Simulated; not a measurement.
in.yaml

```yaml
crystal:
  periodic: [false, false, false]
  atoms:
    - {symbol: Ni, position_ang: [0.000000, 0.000000, 0.000000]}
    - {symbol: Ge, position_ang: [0.000000, 0.000000, 4.453645]}
basis:
  gaussian: {orbitals: STO-3G}
total_charge: 1
magnetization: {spin_polarized: false, initial_magnetization: 5}
correlation: {active_space: {window: {electrons: 7, orbitals: 7}, fixed_orbitals: true}}
accuracy: high
output: {forces: true}
```

```sh
$ dft run in.yaml --threads 1 --pin off --events-out ev --progress --plain --max-ram 2393MiB
```

Q: How does this run end?

A: Converged. The input was made wrong on purpose (coordinates in the wrong unit), so the run isn't a sound calculation of what was asked.
```
390 factors; integrals over basis functions are off by at most 4.7e-9 eV
mean field evaluation 1: about -96373.8598 eV, gradient 7.9e0 eV
mean field evaluation 2: about -96374.1272 eV, gradient 7.7e0 eV
mean field evaluation 4: about -96373.7457 eV, gradient 5.4e0 eV
mean field evaluation 8: about -96374.9499 eV, gradient 9.5e-1 eV
mean field evaluation 16: about -96375.0435 eV, gradient 2.1e-1 eV
mean field evaluation 32: about -96375.0448 eV, gradient 4.3e-8 eV
mean field evaluation 64: about -96373.8598 eV, gradient 7.9e0 eV
mean field evaluation 96: about -96375.0443 eV, gradient 5.8e-2 eV
mean field evaluation 128: about -96375.0398 eV, gradient 2.6e-8 eV
mean field evaluation 160: about -96375.0398 eV, gradient 1.5e-4 eV
mean field evaluation 192: about -96375.0448 eV, gradient 1.6e-8 eV
mean field evaluation 224: about -96375.0398 eV, gradient 5.8e-5 eV
mean field evaluation 256: about -96375.0442 eV, gradient 1.0e-1 eV
mean field evaluation 288: about -96375.0399 eV, gradient 2.2e-2 eV
mean field evaluation 320: about -96375.0440 eV, gradient 1.7e-2 eV
mean field evaluation 352: about -96374.2693 eV, gradient 2.5e0 eV
mean field evaluation 384: about -96375.0052 eV, gradient 6.6e-1 eV
mean field evaluation 416: about -96375.0469 eV, gradient 5.1e-3 eV
mean field evaluation 448: about -96374.3669 eV, gradient 1.4e-1 eV
mean field evaluation 480: about -96375.0469 eV, gradient 6.2e-3 eV
mean field evaluation 512: about -96375.0449 eV, gradient 4.5e-3 eV
mean field evaluation 544: about -96375.0448 eV, gradient 2.3e-3 eV
mean field evaluation 576: about -96373.8697 eV, gradient 7.4e0 eV
mean field evaluation 608: about -96373.9719 eV, gradient 1.8e-1 eV
mean field evaluation 640: about -96374.4692 eV, gradient 6.9e-2 eV
mean field evaluation 672: about -96375.0398 eV, gradient 2.5e-8 eV
mean field evaluation 704: about -96375.0469 eV, gradient 5.3e-7 eV
mean field evaluation 736: about -96375.0449 eV, gradient 1.1e-5 eV
mean field -96375.04691377 eV, -3541.7176487281 hartree, gradient 6.7e-8 eV, S^2 8.750000; 21 other end points of the search recorded, 0 dependent functions left out
reference -96375.04691377 eV, -3541.7176487281 hartree; 32, 27 occupied and 4, 9 virtual orbitals, 390 factors
state -96375.24189761 eV, -3541.7248142520 hartree
the calculation of the forces begins
Total energy: -96375.24189761 eV, -3541.7248142520 hartree
Atom 0 at     0.000000     0.000000     0.000000 Å, force    -0.000000     0.000000     0.894297 eV/Å
Atom 1 at     0.000000     0.000000     4.453645 Å, force     0.000000    -0.000000    -0.894297 eV/Å
Dipole moment:     0.000000    -0.000008    -0.358522 e Å
```

A run of the calculation behind this (2 atoms in its input) took 12 s of wall time on one thread of Arm Neoverse V1. The host was shared, and the program was a development build.
